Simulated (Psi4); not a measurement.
# UHF/aug-pcseg-2 (density fitting, sweep point 3) run of AlNH3S (SMILES [NH2][Al][SH])

Aim: the energy change on altering one bond length of AlNH3S at UHF/aug-pcseg-2 (density fitting, sweep point 3), from 2 runs. 

Program for the calculation: Psi4 1.11.

## (1) The system as given

AlNH3S: 6 atoms, total charge 0, spin state doublet. As SMILES, `[NH2][Al][SH]`. The coordinates come from a PBE0-D4/def2-TZVP relaxation. This is one conformer, not always the lowest.

Bond lengths: N1–Al2 1.770 Å, Al2–S3 2.208 Å, N1–H4 1.009 Å, N1–H5 1.007 Å, S3–H6 1.343 Å. Angles: N1–Al2–S3 115.8°, Al2–N1–H4 125.1°, Al2–N1–H5 124.5°, Al2–S3–H6 93.4°, H4–N1–H5 110.4°.

## (2) A single-point energy at UHF/aug-pcseg-2 (density fitting, sweep point 3)

job.dat

```
memory 1.6 GB

molecule {
  0 2
  N     -0.909500     0.196700    -0.977100
  Al     0.142900    -0.793800     0.045400
  S      1.372100     0.308200     1.511800
  H     -0.980700     1.201900    -0.933300
  H     -1.523300    -0.168400    -1.686700
  H      1.940700    -0.808600     1.993700
  symmetry c1
}

set {
  basis     aug-pcseg-2
  reference uhf
  puream    true
  scf_type  df
  maxiter   150
}

energy("hf")
```

Run with:

```
$ psi4 -i job.dat -o job.out -n 1
```

job.out:

```text
[...]
  Running in c1 symmetry.
[...]
  Nuclear repulsion =  122.153683006682357
[...]
  Multiplicity = 2
[...]
  Nalpha       = 20
  Nbeta        = 19
[...]
    Number of basis functions: 215
[...]
   @DF-UHF iter   1:  -695.56356243716186   -7.17727e-01   2.82335e-03 ADIIS/DIIS
[...]
   @DF-UHF iter   9:  -695.74500399172291   -1.10780e-07   4.02600e-07 DIIS
[...]
   @S^2 Observed:                7.540147159E-01
[...]
    Orbital Energies [Eh]
    ---------------------
    Alpha Occupied:
       1A    -91.886528     2A    -58.428751     3A    -15.526561
       4A     -8.930178     5A     -6.613869     6A     -6.612654
       7A     -6.611136     8A     -4.892969     9A     -3.209978
      10A     -3.205904    11A     -3.204252    12A     -1.114731
      13A     -0.947572    14A     -0.647481    15A     -0.606428
      16A     -0.531763    17A     -0.459847    18A     -0.412220
      19A     -0.372385    20A     -0.310919
    Alpha Virtual:
      21A      0.021297    22A      0.024275    23A      0.024491
      24A      0.030186    25A      0.050845    26A      0.057314
[...]
  @DF-UHF Final Energy:  -695.74500399172291
   => Energetics <=
    Nuclear Repulsion Energy =            122.1536830066823569
    One-Electron Energy =               -1207.1682662912378419
    Two-Electron Energy =                 389.2695792928325886
    Total Energy =                       -695.7450039917230242
  UHF NO Occupations:
  HONO-2 :   18  A 1.9994707
  HONO-1 :   19  A 1.9987532
[...]
 Multipole Moments:
 ------------------------------------------------------------------------------------
     Multipole            Electronic (a.u.)      Nuclear  (a.u.)        Total (a.u.)
 ------------------------------------------------------------------------------------
 L = 1.  Multiply by 2.5417464519 to convert [e a0] to [Debye]
 Dipole X            :          1.1218346           -1.4863442           -0.3645096
 Dipole Y            :         -1.5537780            1.1701747           -0.3836033
 Dipole Z            :          1.0302040           -1.4718384           -0.4416344
 Magnitude           :                                                    0.6892458
[...]
```

It took 3.9 s on 1 thread of Intel Xeon Platinum 8488C (Sapphire Rapids), shared host; peak memory 0.36 GiB.

## (3) The distorted shape, same level

input.inp

```
memory 1600 MB

molecule molecule1 {
  0 2
  N     -1.155335    -0.023695    -1.270374
  Al    -0.102935    -1.014195    -0.247874
  S      1.372100     0.308200     1.511800
  H     -1.226535     0.981505    -1.226574
  H     -1.769135    -0.388795    -1.979974
  H      1.940700    -0.808600     1.993700
  symmetry c1
}

set basis aug-pcseg-2
set reference uhf
set puream true
set scf_type df
set maxiter 150

energy_value, wavefunction = energy('hf', return_wfn=True)
```

Run with:

```
$ psi4 -i input.inp -o input.out -n 1
```

input.out:

```text
[...]
  Running in c1 symmetry.
[...]
  Nuclear repulsion =  111.228210388718594
[...]
  Multiplicity = 2
[...]
  Nalpha       = 20
  Nbeta        = 19
[...]
    Number of basis functions: 215
[...]
   @DF-UHF iter   1:  -695.52796863076105   -9.15158e-01   2.83726e-03 ADIIS/DIIS
[...]
   @DF-UHF iter  11:  -695.71912090628859   -1.92373e-07   3.44329e-07 DIIS
[...]
   @S^2 Observed:                7.712260088E-01
[...]
    Orbital Energies [Eh]
    ---------------------
    Alpha Occupied:
       1A    -91.878931     2A    -58.462711     3A    -15.541829
       4A     -8.918446     5A     -6.604293     6A     -6.600445
       7A     -6.599080     8A     -4.922191     9A     -3.238074
      10A     -3.234841    11A     -3.232016    12A     -1.129020
      13A     -0.914971    14A     -0.660357    15A     -0.616310
      16A     -0.506416    17A     -0.429102    18A     -0.421677
      19A     -0.349470    20A     -0.326952
    Alpha Virtual:
      21A      0.017610    22A      0.020788    23A      0.022859
      24A      0.031463    25A      0.050114    26A      0.050897
[...]
  @DF-UHF Final Energy:  -695.71912090628859
   => Energetics <=
    Nuclear Repulsion Energy =            111.2282103887185940
    One-Electron Energy =               -1185.2125943313221796
    Two-Electron Energy =                 378.2652630363149342
    Total Energy =                       -695.7191209062884809
  UHF NO Occupations:
  HONO-2 :   18  A 1.9996165
  HONO-1 :   19  A 1.9903744
[...]
 Multipole Moments:
 ------------------------------------------------------------------------------------
     Multipole            Electronic (a.u.)      Nuclear  (a.u.)        Total (a.u.)
 ------------------------------------------------------------------------------------
 L = 1.  Multiply by 2.5417464519 to convert [e a0] to [Debye]
 Dipole X            :          0.6486353           -1.4530415           -0.8044062
 Dipole Y            :         -1.9222854            1.2000311           -0.7222543
 Dipole Z            :          0.4724090           -1.4321092           -0.9597002
 Magnitude           :                                                    1.4455950
[...]
```

It took 3.9 s on 1 thread of Intel Xeon Platinum 8488C (Sapphire Rapids), shared host; peak memory 0.36 GiB.

## (4) Results

At UHF/aug-pcseg-2 (density fitting, sweep point 3):

```
                                                          quantity          value
                                         first shape: total energy  -695.74500 Eh
                                        first shape: dipole moment         1.75 D
                   first shape: HOMO energy (highest over α and β)       -8.46 eV
                    first shape: LUMO energy (lowest over α and β)        0.24 eV
                                                 first shape: ⟨S²⟩          0.754
                                     distorted shape: total energy  -695.71912 Eh
                                    distorted shape: dipole moment         3.67 D
               distorted shape: HOMO energy (highest over α and β)       -8.90 eV
                distorted shape: LUMO energy (lowest over α and β)       -0.16 eV
                                             distorted shape: ⟨S²⟩          0.771
energy change with the Al2–S3 bond stretched from 2.208 to 2.650 Å       0.704 eV
```

With the Al2–S3 bond stretched from 2.208 to 2.650 Å the energy rises by 0.70 eV (16.2 kcal/mol). The first shape isn't relaxed at this level, so the change isn't measured from a minimum.
